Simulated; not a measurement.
BeH, multiplicity 2 (the spin of the measured ground state), most abundant isotopes (1.0078 and 9.0122 u). Constants from fifth-degree fits in 1/R to seven points on the lowest solution found; no spin–orbit coupling, no relativity up to Kr; ω_e x_e and α_e move by some per cent with the fit.

Correlated levels freeze the inner cores; with def2 sets outer-core shells near the valence are correlated too.

Programs: an electronic-structure code. Each number belongs to the level named beside it.

Total energies (hartree; each atom in its lowest state at that level) and vibrational constants (cm⁻¹):

```json
[
 {"level": "PBE/def2-TZVPP", "E(BeH) at r_e": "-15.214940", "E(H)": "-0.499616", "E(Be)": "-14.628245", "ω_e": "1974", "ω_e x_e": "34"},
 {"level": "B3LYP/def2-TZVPP", "E(BeH) at r_e": "-15.264768", "E(H)": "-0.502154", "E(Be)": "-14.672020", "ω_e": "2037", "ω_e x_e": "34"},
 {"level": "wB97M-V/def2-TZVPP", "E(BeH) at r_e": "-15.234520", "E(H)": "-0.494111", "E(Be)": "-14.661041", "ω_e": "2043", "ω_e x_e": "34"},
 {"level": "CCSD(T)/def2-QZVPP", "E(BeH) at r_e": "-15.235406", "E(H)": "-0.499983", "E(Be)": "-14.655539", "ω_e": "2063", "ω_e x_e": "36"}
]
```

### Question
Work out D_e and D₀ in eV.

### Answer

D_e = E(H) + E(Be) − E(molecule), times 27.2114 eV; D₀ = D_e − (ω_e/2 − ω_e x_e/4)/8065.54.
- PBE/def2-TZVPP: D_e = 2.370, zero point 0.121, D₀ = 2.248 eV
- B3LYP/def2-TZVPP: D_e = 2.465, zero point 0.125, D₀ = 2.340 eV
- wB97M-V/def2-TZVPP: D_e = 2.160, zero point 0.126, D₀ = 2.034 eV
- CCSD(T)/def2-QZVPP: D_e = 2.174, zero point 0.127, D₀ = 2.047 eV
No counterpoise correction is made.
